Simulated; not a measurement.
Geometry (Å), basis cc-pV(Q+d)Z:
```xyz
4

Al     0.08830     0.05630     0.00075
F     -1.33569    -0.85162    -0.01141
F     -0.12697     1.54066    -0.66130
F      1.33511    -0.77036     0.67163
```

Output of a run of the program:

```
Functional definition: PBE
integrals: 0.51 GiB planned
1439 factors; integrals over basis functions are off by at most 9.5e-4 eV
mean field: 1.07 GiB planned
mean field evaluation 1: about -14719.4871 eV, gradient 7.3e1 eV
mean field evaluation 2: about -14719.4853 eV, gradient 7.3e1 eV
mean field evaluation 4: about -14723.2628 eV, gradient 5.0e1 eV
mean field evaluation 8: about -14733.2265 eV, gradient 9.3e-1 eV
mean field evaluation 16: about -14733.2303 eV, gradient 6.5e-3 eV
mean field evaluation 32: about -14731.9867 eV, gradient 9.2e-5 eV
mean field evaluation 64: about -14733.0172 eV, gradient 1.8e0 eV
mean field evaluation 96: about -14732.9911 eV, gradient 6.2e0 eV
mean field evaluation 128: about -14732.1054 eV, gradient 3.6e0 eV
mean field -14733.23028550 eV, -541.4362264501 hartree, gradient 4.2e-6 eV, S^2 0.752485; 11 other end points of the search recorded, 0 dependent functions left out
8 core orbitals not correlated
reference -14694.22317247 eV, -540.0027414861 hartree; 12, 11 occupied and 209, 210 virtual orbitals, 1439 factors
Total energy: -14733.28275604 eV, -541.4381547069 hartree
```

**Question.** Write an input that produces this run.

**Answer.** One answer among several that fit: 
Input:
```yaml
crystal:
  periodic: [false, false, false]
  atoms:
    - {symbol: Al, position_ang: [0.08830293, 0.05630075, 0.00075444]}
    - {symbol: F, position_ang: [-1.33568991, -0.85161768, -0.01141179]}
    - {symbol: F, position_ang: [-0.12697174, 1.54065567, -0.66130369]}
    - {symbol: F, position_ang: [1.33511297, -0.77036129, 0.67162574]}
basis:
  gaussian:
    orbitals: cc-pV_Q+d_Z.json
hamiltonian:
  xc: pbe
total_charge: 1
magnetization: {spin_polarized: true, initial_magnetization: 1}
correlation: {method: rpa, electrons: outside_noble_gas}
```
A basis named .json is the Basis Set Exchange file of that set.
